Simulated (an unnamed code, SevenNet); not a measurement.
**Equilibrium lattice constant a of Ge (P6₃/mmc, No. 194; start mp-1091415; another form than the element's usual one) at several levels of theory**

No measured value is used here.

Q: Put these levels in order of the equilibrium lattice constant a that they give for Ge (P6₃/mmc, No. 194; start mp-1091415; another form than the element's usual one), smallest first: LDA (unnamed code), PBE (unnamed code), PBE-D4 (unnamed code), SevenNet-0 (SevenNet).

A: LDA (3.967 Å), PBE-D4 (4.018 Å), SevenNet-0 (4.052 Å), PBE (4.066 Å)

PBE-D4, PBE, LDA, SevenNet-0: the relaxation could not lower the start's symmetry, so the cell can be a saddle point above a distorted one. The unnamed code's density-functional and Hartree–Fock values are scalar-relativistic unless marked +SOC, with PAW data made under PBE.

Machine-learned potentials (SevenNet-0) are trained on DFT data, which may include these solids.

A start named mp-… is a Materials Project structure, which can be a computed phase never made.
